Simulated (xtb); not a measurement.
**C3H3NO (SMILES OC1=CC=N1) at GFN1-xTB**

Aim: the solvation energy at fixed shape (ALPB, nitromethane) of C3H3NO at GFN1-xTB, from 2 runs. 

The results are computed with xtb 6.7.1.

6 further runs of the same task are left out: 6 set aside as unsound or not needed.

## (1) Starting point

The species is C3H3NO (8 atoms), meant as a singlet with charge 0. SMILES: `OC1=CC=N1`. Geometry: optimised at GFN2-xTB. This is one conformer, not always the lowest.

Bond lengths: O1–C2 1.313 Å, C2–C3 1.340 Å, C3–C4 1.503 Å, C2–N5 1.534 Å, C4–N5 1.284 Å, O1–H6 0.967 Å, C3–H7 1.068 Å, C4–H8 1.075 Å. Some angles: O1–C2–C3 139.9°, O1–C2–N5 127.3°, C3–C2–N5 92.9°, C2–C3–C4 84.9°, C3–C4–N5 96.7°, C2–N5–C4 85.5°, C2–O1–H6 109.6°, C2–C3–H7 137.1°, C4–C3–H7 138.1°, C3–C4–H8 135.3°. A long bond or contact: C2–C4 1.922 Å.

## (2) Energy and forces at GFN1-xTB

mol.xyz

```xyz
8
start
O     -0.08671     1.92320    -0.13014
C      0.00253     0.61541    -0.05016
C      0.92346    -0.35486    -0.12534
C     -0.23112    -1.28473     0.12265
N     -1.13806    -0.37984     0.20066
H     -1.00674     2.19436    -0.00475
H      1.97749    -0.42188    -0.28614
H     -0.34865    -2.34886     0.21742
```

The run is started by

```
$ xtb mol.xyz --grad --gfn1 --json --uhf 0 --parallel 1 | tee run.log
```

Log:

```text
* xtb version 6.7.1
[...]
[WARNING] Please study the warnings concerning your input carefully
-1- prog_main_parseArguments: The use of '--gfn1' is discouraged, please use '--gfn 1' next time
########################################################################
[...]
          :  # basis functions                  26          :
[...]
          :  # electrons                        26          :
[...]
          :  Hamiltonian                  GFN1-xTB          :
[...]
          :  net charge                          0          :
          :  unpaired electrons                  0          :
[...]
   *** convergence criteria satisfied after 11 iterations ***
[...]
         ::                     SUMMARY                     ::
         :::::::::::::::::::::::::::::::::::::::::::::::::::::
         :: total energy             -15.717947059534 Eh    ::
         :: gradient norm              0.013360086758 Eh/a0 ::
         :: HOMO-LUMO gap              2.093654329924 eV    ::
         ::.................................................::
         :: SCC energy               -15.890822673102 Eh    ::
         :: -> electrostatic           0.054395460155 Eh    ::
         :: repulsion energy           0.174916659744 Eh    ::
         :: dispersion energy         -0.002041046176 Eh    ::
         :: halogen bond corr.         0.000000000000 Eh    ::
         :: add. restraining           0.000000000000 Eh    ::
         :: total charge              -0.000000000000 e     ::
         :::::::::::::::::::::::::::::::::::::::::::::::::::::
[...]
        13        2.0000           -0.3915548             -10.6547 (HOMO)
        14                         -0.3146144              -8.5611 (LUMO)
[...]
     #   Z sym  total        # sym  WBO       # sym  WBO       # sym  WBO
 ---------------------------------------------------------------------------
     1   8 O    2.149 --     2 C    1.128     6 H    0.838     3 C    0.114
     2   6 C    3.879 --     3 C    1.751     1 O    1.128     5 N    0.924
     3   6 C    3.929 --     2 C    1.751     4 C    1.000     7 H    0.974
                             1 O    0.114
     4   6 C    3.941 --     5 N    1.879     3 C    1.000     8 H    0.970
     5   7 N    2.958 --     4 C    1.879     2 C    0.924
     6   1 H    0.873 --     1 O    0.838
     7   1 H    0.995 --     3 C    0.974
     8   1 H    1.011 --     4 C    0.970
 ---------------------------------------------------------------------------
[...]
          | TOTAL ENERGY              -15.717947059534 Eh   |
          | GRADIENT NORM               0.013360086758 Eh/α |
          | HOMO-LUMO GAP               2.093654329924 eV   |
           -------------------------------------------------
[...]
```

Standard error:

```text
normal termination of xtb
```

Run time: 0.025 s. Hardware: 1 thread of Intel Xeon Platinum 8375C at 2.90GHz (Ice Lake), shared host.

## (3) The charge distribution at GFN1-xTB (ALPB nitromethane)

input.inp

```
$scc
   broydamp=0.8
$end
```

struc.tmol

```
$coord
     -0.163858152266      3.634326952059     -0.245921398954  o
      0.004775337917      1.162956354356     -0.094798111042  c
      1.745078928142     -0.670586322859     -0.236852603282  c
     -0.436753501924     -2.427782174912      0.231771129733  c
     -2.150616044213     -0.717801130082      0.379192444167  n
     -1.902457209527      4.146739418834     -0.008981868270  h
      3.736912624460     -0.797239547183     -0.540718674396  h
     -0.658849233899     -4.438705884541      0.410862364290  h
$end
```

The run is started by

```
$ xtb struc.tmol -I input.inp --alpb nitromethane --gfn 1 --lmo --dipole --parallel 1 | tee out.txt
```

Log:

```text
* xtb version 6.7.1
[...]
      * Solvation model:               ALPB
        Solvent                        nitromethane
[...]
        Solvent mass                       6.1040E+01 g/mol
[...]
          :  # basis functions                  26          :
[...]
          :  # electrons                        26          :
[...]
          :  Hamiltonian                  GFN1-xTB          :
[...]
          :  net charge                          0          :
          :  unpaired electrons                  0          :
[...]
   *** convergence criteria satisfied after 12 iterations ***
[...]
         ::                     SUMMARY                     ::
         :::::::::::::::::::::::::::::::::::::::::::::::::::::
         :: total energy             -15.727337202689 Eh    ::
         :: total w/o Gsasa/hb       -15.724508638343 Eh    ::
         :: gradient norm              0.013449613278 Eh/a0 ::
         :: HOMO-LUMO gap              2.090145383016 eV    ::
         ::.................................................::
         :: SCC energy               -15.900215074355 Eh    ::
         :: -> electrostatic           0.058535687175 Eh    ::
         :: -> Gsolv                  -0.009770012256 Eh    ::
         ::    -> Gelec               -0.006941447910 Eh    ::
         ::    -> Gsasa               -0.007427575452 Eh    ::
         ::    -> Ghb                 -0.000956825758 Eh    ::
         ::    -> Gshift               0.005555836864 Eh    ::
         :: repulsion energy           0.174918914430 Eh    ::
         :: dispersion energy         -0.002041042764 Eh    ::
         :: halogen bond corr.         0.000000000000 Eh    ::
[...]
        13        2.0000           -0.3917561             -10.6602 (HOMO)
        14                         -0.3149447              -8.5701 (LUMO)
[...]
     #   Z sym  total        # sym  WBO       # sym  WBO       # sym  WBO
 ---------------------------------------------------------------------------
     1   8 o    2.138 --     2 c    1.133     6 h    0.820     3 c    0.115
     2   6 c    3.880 --     3 c    1.748     1 o    1.133     5 n    0.923
     3   6 c    3.930 --     2 c    1.748     4 c    1.002     7 h    0.974
                             1 o    0.115
     4   6 c    3.935 --     5 n    1.869     3 c    1.002     8 h    0.969
     5   7 n    2.948 --     4 c    1.869     2 c    0.923
     6   1 h    0.852 --     1 o    0.820
     7   1 h    0.994 --     3 c    0.974
     8   1 h    1.009 --     4 c    0.969
 ---------------------------------------------------------------------------
[...]
          | TOTAL ENERGY              -15.727337202689 Eh   |
          | GRADIENT NORM               0.013449613278 Eh/α |
          | HOMO-LUMO GAP               2.090145383016 eV   |
           -------------------------------------------------
[...]
```

Standard error:

```text
normal termination of xtb
```

It also wrote xtblmoinfo:

```text
8
 8       -0.1638581523        3.6343269521       -0.2459213990 -0.4880567448E+00
 6        0.0047753379        1.1629563544       -0.0947981110  0.3961729922E+00
 6        1.7450789281       -0.6705863229       -0.2368526033 -0.1900849286E+00
 6       -0.4367535019       -2.4277821749        0.2317711297  0.2145979589E+00
 7       -2.1506160442       -0.7178011301        0.3791924442 -0.4406100158E+00
 1       -1.9024572095        4.1467394188       -0.0089818683  0.4029705021E+00
 1        3.7369126245       -0.7972395472       -0.5407186744  0.5866003215E-01
 1       -0.6588492339       -4.4387058845        0.4108623643  0.4635020373E-01
   13    0.05648657   -0.31494467   -0.39175610  -15.90021507
 1       -0.0908988938        2.7519316673        0.0502154231
 1       -1.0388754606        3.9003481865       -0.1113230512
 2        0.2587171495        3.9351263046       -0.1271363795
 2       -0.1275418103        3.3030562401       -0.6944807768
 1       -1.2933489084        0.2489238977        0.1756249070
 1       -0.5585918427       -3.7575354576        0.3462172747
 1        3.0527219772       -0.7706134319       -0.4349878132
 3       -1.5643585920       -1.5250822306       -0.1616085023
 3       -1.4096717834       -1.4547663927        0.8215096593
 1        0.8147199750       -1.7407892942       -0.0139027433
 2       -2.7621126175       -0.6241737604        0.4687153995
 3        1.1017942429        0.2462708056        0.3410003781
 3        0.9373303056        0.1704657078       -0.7139506936
  0.055834  0.158964  0.429726  0.056697  0.298780  0.000000  0.000000  0.000000
  0.055476  0.266331  0.059701  0.404531  0.213961  0.000000  0.000000  0.000000
```

Run time: 0.029 s. Hardware: 1 thread of Intel Xeon Platinum 8375C at 2.90GHz (Ice Lake), shared host.

Atomic charges (e):

| atom | Mulliken |
| --- | --- |
| O1 | -0.488 |
| C2 | +0.396 |
| C3 | -0.190 |
| C4 | +0.215 |
| N5 | -0.441 |
| H6 | +0.403 |
| H7 | +0.059 |
| H8 | +0.046 |

## (4) Results

At GFN1-xTB:

```
                                        quantity         value
                         gas phase: total energy  -15.71795 Eh
                        gas phase: dipole moment        0.10 D
                          gas phase: HOMO energy     -10.65 eV
                          gas phase: LUMO energy      -8.56 eV
                        gas phase: HOMO–LUMO gap       2.09 eV
                    gas phase: dispersion energy  -5.36 kJ/mol
             gas phase: largest force on an atom    0.393 eV/Å
                ALPB, nitromethane: total energy  -15.72734 Eh
               ALPB, nitromethane: dipole moment        0.14 D
                 ALPB, nitromethane: HOMO energy     -10.66 eV
                 ALPB, nitromethane: LUMO energy      -8.57 eV
               ALPB, nitromethane: HOMO–LUMO gap       2.09 eV
           ALPB, nitromethane: dispersion energy  -5.36 kJ/mol
  ALPB, nitromethane: solvent term in the energy  -25.7 kJ/mol
energy change from gas to solvent at fixed shape     -0.256 eV
```

What this shows: The solvent model (ALPB, nitromethane) lowers the energy by 0.26 eV (−5.9 kcal/mol) at the same shape. The largest force (gas phase) is 0.39 eV/Å: the shape isn't a stationary point for this species at this level. Mulliken charges (gas phase) run from -0.47 on O1 to +0.40 on C2. Mulliken charges (ALPB, nitromethane) run from -0.49 on O1 to +0.40 on H6.
